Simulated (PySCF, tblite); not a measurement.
# SiH4O: changes of charge

Wanted: changes of charge for SiH4O (`O[SiH3]`).

Computed with tblite 0.8.0 and PySCF 2.14.0 and routines of our own; the level stands in each step. Atoms count from 0.

## 1. The starting structure

6 atoms, charge 0, multiplicity 1; geometry from: start built from the parent or by distance geometry.

## 2. Optimising the geometry with GFN2-xTB

Job settings and geometry (Å):

```
{"job": {"kind": "relax", "xc": "GFN2-xTB", "basis": "xTB"}, "charge": 0, "multiplicity": 1}
O      1.189200    -0.611800    -0.282200
Si    -0.422700     0.001100    -0.017000
H      1.794200     0.121600     0.038300
H     -0.698100    -0.173800     1.403300
H     -1.402700    -0.746200    -0.804300
H     -0.453700     1.413100    -0.381300
```

Command:

```console
OMP_NUM_THREADS=1 python redox_run.py task.json out
```

This one command runs all jobs of the session in turn.

Standard output:

```text
step      E/eV     max force
  0    -214.20208    2.930
  1    -214.35973    1.676
  2    -214.41003    0.979
  3    -214.42318    0.541
  4    -214.44614    0.302
  5    -214.45419    0.356
  6    -214.46831    0.410
  7    -214.47766    0.311
  8    -214.48310    0.224
  9    -214.48692    0.195
 10    -214.49094    0.243
 11    -214.49491    0.231
 12    -214.49829    0.147
 13    -214.49986    0.095
 14    -214.50040    0.073
 15    -214.50090    0.068
 16    -214.50157    0.079
 17    -214.50213    0.072
 18    -214.50239    0.043
 19    -214.50249    0.033
 20    -214.50257    0.038
 21    -214.50272    0.054
 22    -214.50302    0.082
 23    -214.50348    0.109
 24    -214.50398    0.094
 25    -214.50436    0.035
 26    -214.50445    0.019
 27    -214.50449    0.019
 28    -214.50453    0.017
 29    -214.50459    0.027
 30    -214.50462    0.011
 31    -214.50463    0.004
```

Hardware: 1 thread of Intel Xeon Platinum 8488C, shared host.

Relaxation path:

```
step  energy from step 0 (eV)  largest force (eV/Å)
   0                   0.0000                2.9298
   1                  -0.1577                1.6760
   2                  -0.2080                0.9793
   3                  -0.2211                0.5405
   4                  -0.2441                0.3025
   5                  -0.2521                0.3555
   6                  -0.2662                0.4099
   7                  -0.2756                0.3115
   8                  -0.2810                0.2240
   9                  -0.2848                0.1950
  10                  -0.2889                0.2426
  11                  -0.2928                0.2312
  12                  -0.2962                0.1473
  13                  -0.2978                0.0951
  14                  -0.2983                0.0728
  15                  -0.2988                0.0676
  16                  -0.2995                0.0792
  17                  -0.3000                0.0718
  18                  -0.3003                0.0434
  19                  -0.3004                0.0329
  20                  -0.3005                0.0383
  21                  -0.3006                0.0544
  22                  -0.3009                0.0816
  23                  -0.3014                0.1092
  24                  -0.3019                0.0937
  25                  -0.3023                0.0350
  26                  -0.3024                0.0194
  27                  -0.3024                0.0193
  28                  -0.3024                0.0175
  29                  -0.3025                0.0267
  30                  -0.3025                0.0110
  31                  -0.3025                0.0042
```

Distances of close pairs at the start and the end, largest changes first:

```
  bond  before (Å)  after (Å)  change (Å)
O0–Si1       1.745      1.625      -0.120
 O0–H2       1.003      0.953      -0.051
Si1–H4       1.462      1.453      -0.009
Si1–H3       1.457      1.464      +0.007
Si1–H5       1.459      1.464      +0.006
```

The final coordinates are the input of the step that follows.

## 3. Vibrational analysis with GFN2-xTB

Job settings and geometry (Å):

```
{"job": {"kind": "ir", "xc": "GFN2-xTB", "basis": "xTB"}, "charge": 0, "multiplicity": 1}
O      1.073821    -0.475132    -0.349095
Si    -0.424020     0.047714     0.002974
H      1.851800    -0.093592     0.046738
H     -0.694750    -0.114958     1.432927
H     -1.235713    -0.823022    -0.830645
H     -0.564894     1.462970    -0.346049
```

Standard output:

```text
mode    cm-1     km/mol
  1     276.2    104.87
  2     589.9     52.32
  3     610.0    102.25
  4     768.8    216.37
  5     789.1    200.26
  6     807.7    209.11
  7     836.0    320.20
  8     897.3    189.38
  9    2234.4    462.01
 10    2263.1    226.81
 11    2351.0    248.60
 12    3681.3     10.78
ZPE 96.328  H(298)-E 109.237  G(298)-E 32.458 kJ/mol  S 257.52 J/(mol K)
```

Hardware: 1 thread of Intel Xeon Platinum 8488C, shared host.

The strongest bands and the atoms that carry them (share of the mass-weighted mode):

```
cm⁻¹  km/mol                               atoms
 769   216.4           H4 61 %, H3 18 %, H5 16 %
 789   200.3  H2 36 %, H4 23 %, H5 18 %, H3 17 %
 808   209.1  H2 34 %, H5 22 %, H3 21 %, O0 13 %
 836   320.2                    H3 41 %, H5 41 %
 897   189.4                   O0 55 %, Si1 37 %
2234   462.0                    H5 48 %, H3 48 %
2263   226.8                    H3 49 %, H5 48 %
2351   248.6                             H4 96 %
```

## 4. Geometry optimisation at PBE0-D3(BJ)/ma-def2-SVP

The job, as its differences from that of step 3:

```diff
@@ -1,2 +1,2 @@
-{"job": {"kind": "ir", "xc": "GFN2-xTB", "basis": "xTB"}, "charge": 0, "multiplicity": 1}
+{"job": {"xc": "PBE0", "basis": "ma-def2-SVP", "d3": "d3bj", "grid": 1, "kind": "geom"}, "charge": 0, "multiplicity": 1}
 O      1.073821    -0.475132    -0.349095
```

Standard output:

```text
step   0  E = -366.79058556  max force = 0.027940
step   1  E = -366.79406366  max force = 0.003128
step   2  E = -366.79415521  max force = 0.000263
step   3  E = -366.79415696  max force = 0.000081
optimisation converged
```

It took 3.1 s on 1 thread of Intel Xeon Platinum 8488C, shared host.

The steps of the relaxation:

```
step  energy from step 0 (eV)  largest force component (eV/Å)
   0                   0.0000                          1.4367
   1                  -0.0946                          0.1608
   2                  -0.0971                          0.0135
   3                  -0.0972                          0.0042
```

Distances of close pairs at the start and the end, largest changes first:

```
  bond  before (Å)  after (Å)  change (Å)
O0–Si1       1.625      1.675      +0.050
Si1–H4       1.453      1.486      +0.033
Si1–H5       1.464      1.495      +0.031
Si1–H3       1.464      1.495      +0.031
 O0–H2       0.953      0.960      +0.008
```

The final coordinates are the input of the step that follows.

```
                         at the end point                   value
  point group (found at 0.08 Å tolerance)                      Cs
rotational constants (GHz, main isotopes)  76.129, 13.469, 13.215
                        dipole moment (D)                    1.49
```

## 5. Harmonic vibrations (SiH4O): PBE0-D3(BJ)/ma-def2-SVP

Job settings and geometry (Å):

```
{"job": {"xc": "PBE0", "basis": "ma-def2-SVP", "d3": "d3bj", "grid": 2, "kind": "hessian"}, "charge": 0, "multiplicity": 1}
O      1.143360    -0.498608    -0.354072
Si    -0.407024     0.032996    -0.010082
H      1.884766    -0.068125     0.078653
H     -0.721906    -0.127323     1.442885
H     -1.315228    -0.811092    -0.829883
H     -0.575872     1.474820    -0.369174
```

Standard output:

```text
coarse grid: 5192 points
cycle   1  E = -366.6672963443  dE = -4.399e-02  |g| = 6.314e-01  |ddm| = 2.070e+00
cycle   2  E = -366.5202962081  dE =  1.470e-01  |g| = 1.065e+00  |ddm| = 1.108e+00
cycle   3  E = -366.7431125286  dE = -2.228e-01  |g| = 4.226e-02  |ddm| = 7.352e-01
cycle   4  E = -366.7435377507  dE = -4.252e-04  |g| = 6.778e-03  |ddm| = 4.625e-02
cycle   5  E = -366.7435479231  dE = -1.017e-05  |g| = 7.768e-04  |ddm| = 7.764e-03
cycle   6  E = -366.7435481362  dE = -2.131e-07  |g| = 2.228e-04  |ddm| = 1.534e-03
final grid: 44624 points
cycle   7  E = -366.7941363678  dE = -5.220e-06  |g| = 4.240e-03  |ddm| = 1.368e-02
cycle   8  E = -366.7941311951  dE =  5.173e-06  |g| = 6.745e-03  |ddm| = 6.692e-03
cycle   9  E = -366.7941397193  dE = -8.524e-06  |g| = 7.728e-05  |ddm| = 4.044e-03
cycle  10  E = -366.7941397212  dE = -1.874e-09  |g| = 2.081e-05  |ddm| = 1.542e-04
cycle  11  E = -366.7941397214  dE = -1.585e-10  |g| = 2.070e-06  |ddm| = 3.434e-05
cycle  12  E = -366.7941397214  dE = -2.842e-12  |g| = 3.465e-07  |ddm| = 4.217e-06
converged SCF energy = -366.7941397214

mode    cm-1
  1     199.4
  2     654.2
  3     711.8
  4     815.9
  5     873.4
  6     939.1
  7     955.0
  8     980.0
  9    2224.6
 10    2228.2
 11    2278.5
 12    3950.0
ZPE 100.547  H(298)-E 113.263  G(298)-E 36.244 kJ/mol  S 258.32 J/(mol K)
```

Run time: 18 s. Hardware: 1 thread of Intel Xeon Platinum 8488C, shared host; peak memory 0.76 GiB.

Zero-point energy 100.55 kJ/mol (xTB gave 96.33).

## 6. Single point (SiH4O): PBE0-D3(BJ)/ma-def2-TZVP

Geometry: PBE0-D3(BJ)/ma-def2-SVP.

Job settings and geometry (Å):

```
{"job": {"kind": "sp", "xc": "PBE0", "basis": "ma-def2-TZVP", "d3": "d3bj", "grid": 2}, "charge": 0, "multiplicity": 1}
O      1.143360    -0.498608    -0.354072
Si    -0.407024     0.032996    -0.010082
H      1.884766    -0.068125     0.078653
H     -0.721906    -0.127323     1.442885
H     -1.315228    -0.811092    -0.829883
H     -0.575872     1.474820    -0.369174
```

Standard output:

```text
coarse grid: 5192 points
cycle   1  E = -366.9041508251  dE = -3.926e-02  |g| = 7.018e-01  |ddm| = 1.618e+00
cycle   2  E = -366.7222346152  dE =  1.819e-01  |g| = 1.200e+00  |ddm| = 9.007e-01
cycle   3  E = -366.9901550964  dE = -2.679e-01  |g| = 5.351e-02  |ddm| = 6.148e-01
cycle   4  E = -366.9907670288  dE = -6.119e-04  |g| = 1.033e-02  |ddm| = 4.154e-02
cycle   5  E = -366.9907843679  dE = -1.734e-05  |g| = 1.216e-03  |ddm| = 5.751e-03
cycle   6  E = -366.9907847704  dE = -4.025e-07  |g| = 2.262e-04  |ddm| = 1.159e-03
final grid: 44624 points
cycle   7  E = -366.9898699981  dE = -1.211e-05  |g| = 3.853e-03  |ddm| = 9.827e-03
cycle   8  E = -366.9898664606  dE =  3.538e-06  |g| = 5.870e-03  |ddm| = 4.126e-03
cycle   9  E = -366.9898722945  dE = -5.834e-06  |g| = 2.942e-04  |ddm| = 2.612e-03
cycle  10  E = -366.9898723080  dE = -1.348e-08  |g| = 4.367e-05  |ddm| = 1.611e-04
cycle  11  E = -366.9898723082  dE = -2.750e-10  |g| = 6.644e-06  |ddm| = 3.202e-05
converged SCF energy = -366.9898723082
```

Run time: 1.4 s. Hardware: 1 thread of Intel Xeon Platinum 8488C, shared host.

## 7. Single point (SiH₄O+ (doublet)): PBE0-D3(BJ)/ma-def2-TZVP

Geometry: PBE0-D3(BJ)/ma-def2-SVP, that of another charge or spin state.

Job settings and geometry (Å):

```
{"job": {"kind": "sp", "xc": "PBE0", "basis": "ma-def2-TZVP", "d3": "d3bj", "grid": 2}, "charge": 1, "multiplicity": 2}
O      1.143360    -0.498608    -0.354072
Si    -0.407024     0.032996    -0.010082
H      1.884766    -0.068125     0.078653
H     -0.721906    -0.127323     1.442885
H     -1.315228    -0.811092    -0.829883
H     -0.575872     1.474820    -0.369174
```

Standard output:

```text
final grid: 44624 points
cycle   1  E = -366.5778819343  dE = -2.910e-11  |g| = 7.582e-06  |ddm| = 1.378e-05
converged SCF energy = -366.5778819343
```

Wall time 6.7 s (1 thread of Intel Xeon Platinum 8488C, shared host).

## 8. Relaxing the molecule with GFN2-xTB

This step treats SiH4O+ (doublet), labelled `[OH+][SiH3]` (the label fixes atoms and charge, not where charge and spin sit).

Job settings and geometry (Å):

```
{"job": {"kind": "relax", "xc": "GFN2-xTB", "basis": "xTB"}, "charge": 1, "multiplicity": 2}
O      1.159600    -0.504700    -0.359400
Si    -0.417800     0.041700    -0.033100
H      1.902200    -0.075700     0.081800
H     -0.724400    -0.112700     1.422300
H     -1.318500    -0.814900    -0.818500
H     -0.586900     1.473100    -0.378000
```

Standard output:

```text
step      E/eV     max force
  0    -199.75174    3.231
  1    -199.93865    1.457
  2    -199.97238    1.277
  3    -199.98840    0.517
  4    -200.00536    0.507
  5    -200.03379    0.542
  6    -200.04701    0.478
  7    -200.06047    0.257
  8    -200.06823    0.299
  9    -200.07567    0.306
 10    -200.08627    0.316
 11    -200.08512    1.166
 12    -200.09217    1.311
 13    -200.11035    0.385
 14    -200.12503    0.510
 15    -200.13398    1.586
 16    -200.16894    0.546
 17    -200.18618    0.304
 18    -200.19390    0.335
 19    -200.19622    0.211
 20    -200.19954    0.147
 21    -200.20499    0.267
 22    -200.21276    0.399
 23    -200.21803    0.294
 24    -200.21934    0.483
 25    -200.22225    0.063
 26    -200.22254    0.055
 27    -200.22272    0.049
 28    -200.22300    0.049
 29    -200.22330    0.056
 30    -200.22365    0.048
 31    -200.22383    0.026
 32    -200.22388    0.011
 33    -200.22389    0.006
```

Hardware: 1 thread of Intel Xeon Platinum 8488C, shared host.

Step by step: (not every step is listed)

```
step  energy from step 0 (eV)  largest force (eV/Å)
   0                   0.0000                3.2309
   1                  -0.1869                1.4565
   2                  -0.2206                1.2774
   3                  -0.2367                0.5166
   4                  -0.2536                0.5071
   5                  -0.2820                0.5418
   6                  -0.2953                0.4784
   7                  -0.3087                0.2568
   8                  -0.3165                0.2986
  10                  -0.3345                0.3165
  12                  -0.3404                1.3105
  14                  -0.3733                0.5100
  16                  -0.4172                0.5464
  18                  -0.4422                0.3352
  20                  -0.4478                0.1466
  22                  -0.4610                0.3987
  24                  -0.4676                0.4830
  26                  -0.4708                0.0555
  28                  -0.4713                0.0485
  29                  -0.4716                0.0560
  30                  -0.4719                0.0481
  31                  -0.4721                0.0265
  32                  -0.4721                0.0109
  33                  -0.4721                0.0064
```

Close pairs (by a distance rule), those that changed most:

```
  bond  before (Å)  after (Å)  change (Å)
O0–Si1       1.701      1.577      -0.124
Si1–H5       1.482      1.524      +0.042
Si1–H3       1.495      1.524      +0.029
Si1–H4       1.470      1.448      -0.022
 O0–H2       0.964      0.959      -0.006
```

The next job starts from the end point, and lists it.

## 9. Vibrational analysis with GFN2-xTB

Job settings and geometry (Å):

```
{"job": {"kind": "ir", "xc": "GFN2-xTB", "basis": "xTB"}, "charge": 1, "multiplicity": 2}
O      1.144867    -0.069976     0.020329
Si    -0.428891    -0.035343    -0.080458
H      1.941362    -0.498382    -0.297640
H     -0.838487     0.123097     1.379011
H     -1.101194    -0.974362    -0.954574
H     -0.703315     1.461613    -0.151490
```

Standard output:

```text
mode    cm-1     km/mol
  1     309.6     97.87
  2     439.3    135.25
  3     477.2     42.85
  4     517.1    206.09
  5     518.3     62.57
  6     659.4     32.83
  7     729.7     26.20
  8    1047.2    138.46
  9    1578.8     58.02
 10    1825.1     28.32
 11    2415.9     94.24
 12    3553.0    278.85
ZPE 84.161  H(298)-E 98.310  G(298)-E 18.100 kJ/mol  S 269.02 J/(mol K)
```

Hardware: 1 thread of Intel Xeon Platinum 8488C, shared host.

Which atoms move in the most intense modes:

```
cm⁻¹  km/mol                               atoms
 310    97.9  H2 29 %, H3 28 %, H5 28 %, O0 13 %
 439   135.2           H2 55 %, H3 23 %, H5 18 %
 517   206.1           H2 63 %, H4 15 %, O0 11 %
 518    62.6                    H4 49 %, H2 18 %
1047   138.5                   O0 60 %, Si1 34 %
1579    58.0                    H3 49 %, H5 48 %
2416    94.2                             H4 97 %
3553   278.9                             H2 94 %
```

## 10. Relaxing the molecule at PBE0-D3(BJ)/ma-def2-SVP

This step treats SiH4O+ (doublet), labelled `[OH+][SiH3]` (the label fixes atoms and charge, not where charge and spin sit).

The job, as its differences from that of step 9:

```diff
@@ -1,2 +1,2 @@
-{"job": {"kind": "ir", "xc": "GFN2-xTB", "basis": "xTB"}, "charge": 1, "multiplicity": 2}
+{"job": {"xc": "PBE0", "basis": "ma-def2-SVP", "d3": "d3bj", "grid": 1, "kind": "geom"}, "charge": 1, "multiplicity": 2}
 O      1.144867    -0.069976     0.020329
```

Standard output:

```text
step   0  E = -366.39125859  max force = 0.024656
step   1  E = -366.39532233  max force = 0.003568
step   2  E = -366.39578098  max force = 0.002101
step   3  E = -366.39587899  max force = 0.001532
step   4  E = -366.39589742  max force = 0.000511
step   5  E = -366.39590112  max force = 0.000225
optimisation converged
```

It took 6.9 s on 1 thread of Intel Xeon Platinum 8488C, shared host.

The steps of the relaxation:

```
step  energy from step 0 (eV)  largest force component (eV/Å)
   0                   0.0000                          1.2679
   1                  -0.1106                          0.1835
   2                  -0.1231                          0.1080
   3                  -0.1257                          0.0788
   4                  -0.1262                          0.0263
   5                  -0.1263                          0.0116
```

Distances of close pairs at the start and the end, largest changes first:

```
  bond  before (Å)  after (Å)  change (Å)
Si1–H5       1.524      1.575      +0.052
Si1–H3       1.524      1.574      +0.050
O0–Si1       1.577      1.607      +0.029
Si1–H4       1.448      1.472      +0.024
 O0–H2       0.959      0.970      +0.011
```

The end geometry stands in the next job.

```
                         at the end point                   value
  point group (found at 0.08 Å tolerance)                      Cs
rotational constants (GHz, main isotopes)  77.426, 14.498, 13.269
                                     ⟨S²⟩                   0.758
```

## 11. Harmonic vibrations (SiH₄O+ (doublet), [OH+][SiH3]): PBE0-D3(BJ)/ma-def2-SVP

Job settings and geometry (Å):

```
{"job": {"xc": "PBE0", "basis": "ma-def2-SVP", "d3": "d3bj", "grid": 2, "kind": "hessian"}, "charge": 1, "multiplicity": 2}
O      1.247237    -0.091830     0.039417
Si    -0.353777    -0.045100    -0.088901
H      1.908728    -0.659224    -0.385801
H     -0.909849     0.299567     1.342317
H     -1.103536    -0.964460    -0.961155
H     -0.770075     1.472833    -0.028148
```

Standard output:

```text
coarse grid: 5192 points
cycle   1  E = -366.2552582024  dE =  3.889e-01  |g| = 4.396e-01  |ddm| = 1.534e+00
cycle   2  E = -365.8912546496  dE =  3.640e-01  |g| = 9.871e-01  |ddm| = 1.041e+00
cycle   3  E = -366.3417310698  dE = -4.505e-01  |g| = 7.639e-02  |ddm| = 7.460e-01
cycle   4  E = -366.3448950172  dE = -3.164e-03  |g| = 1.559e-02  |ddm| = 9.274e-02
cycle   5  E = -366.3450712406  dE = -1.762e-04  |g| = 3.786e-03  |ddm| = 2.805e-02
cycle   6  E = -366.3450886933  dE = -1.745e-05  |g| = 1.303e-03  |ddm| = 7.963e-03
cycle   7  E = -366.3450912328  dE = -2.540e-06  |g| = 3.286e-04  |ddm| = 3.742e-03
final grid: 44624 points
cycle   8  E = -366.3959081508  dE = -5.253e-06  |g| = 2.976e-03  |ddm| = 9.170e-03
cycle   9  E = -366.3958985351  dE =  9.616e-06  |g| = 5.750e-03  |ddm| = 5.514e-03
cycle  10  E = -366.3959117102  dE = -1.318e-05  |g| = 7.100e-05  |ddm| = 3.680e-03
cycle  11  E = -366.3959117175  dE = -7.239e-09  |g| = 3.958e-05  |ddm| = 1.717e-04
cycle  12  E = -366.3959117192  dE = -1.742e-09  |g| = 1.033e-05  |ddm| = 8.528e-05
cycle  13  E = -366.3959117194  dE = -1.914e-10  |g| = 3.359e-06  |ddm| = 3.113e-05
cycle  14  E = -366.3959117194  dE = -1.353e-11  |g| = 1.470e-06  |ddm| = 7.926e-06
converged SCF energy = -366.3959117194

mode    cm-1
  1     332.2
  2     502.7
  3     535.0
  4     536.0
  5     653.6
  6     657.4
  7     850.2
  8    1007.4
  9    1532.7
 10    1881.4
 11    2358.6
 12    3836.2
ZPE 87.826  H(298)-E 101.344  G(298)-E 22.007 kJ/mol  S 266.10 J/(mol K)
```

Wall time 38 s (1 thread of Intel Xeon Platinum 8488C, shared host); peak memory 0.82 GiB.

Zero-point energy 87.83 kJ/mol (xTB gave 84.16).

## 12. Single point (SiH4O): PBE0-D3(BJ)/ma-def2-TZVP

Geometry: PBE0-D3(BJ)/ma-def2-SVP, that of another charge or spin state.

Job settings and geometry (Å):

```
{"job": {"kind": "sp", "xc": "PBE0", "basis": "ma-def2-TZVP", "d3": "d3bj", "grid": 2}, "charge": 0, "multiplicity": 1}
O      1.247237    -0.091830     0.039417
Si    -0.353777    -0.045100    -0.088901
H      1.908728    -0.659224    -0.385801
H     -0.909849     0.299567     1.342317
H     -1.103536    -0.964460    -0.961155
H     -0.770075     1.472833    -0.028148
```

Standard output:

```text
coarse grid: 5192 points
cycle   1  E = -366.8565857255  dE =  2.924e-02  |g| = 7.065e-01  |ddm| = 1.662e+00
cycle   2  E = -366.6864417880  dE =  1.701e-01  |g| = 1.180e+00  |ddm| = 9.024e-01
cycle   3  E = -366.9442671926  dE = -2.578e-01  |g| = 6.690e-02  |ddm| = 6.065e-01
cycle   4  E = -366.9452631293  dE = -9.959e-04  |g| = 1.685e-02  |ddm| = 5.940e-02
cycle   5  E = -366.9453477094  dE = -8.458e-05  |g| = 2.753e-03  |ddm| = 1.659e-02
cycle   6  E = -366.9453503413  dE = -2.632e-06  |g| = 6.744e-04  |ddm| = 3.343e-03
final grid: 44624 points
cycle   7  E = -366.9448856502  dE = -1.262e-05  |g| = 4.336e-03  |ddm| = 1.041e-02
cycle   8  E = -366.9448814436  dE =  4.207e-06  |g| = 6.496e-03  |ddm| = 4.728e-03
cycle   9  E = -366.9448886269  dE = -7.183e-06  |g| = 3.805e-04  |ddm| = 2.940e-03
cycle  10  E = -366.9448886503  dE = -2.338e-08  |g| = 8.121e-05  |ddm| = 2.926e-04
cycle  11  E = -366.9448886519  dE = -1.591e-09  |g| = 1.039e-05  |ddm| = 8.425e-05
converged SCF energy = -366.9448886519
```

Wall time 1.2 s (1 thread of Intel Xeon Platinum 8488C, shared host).

(Continued in part 2 of 4.)
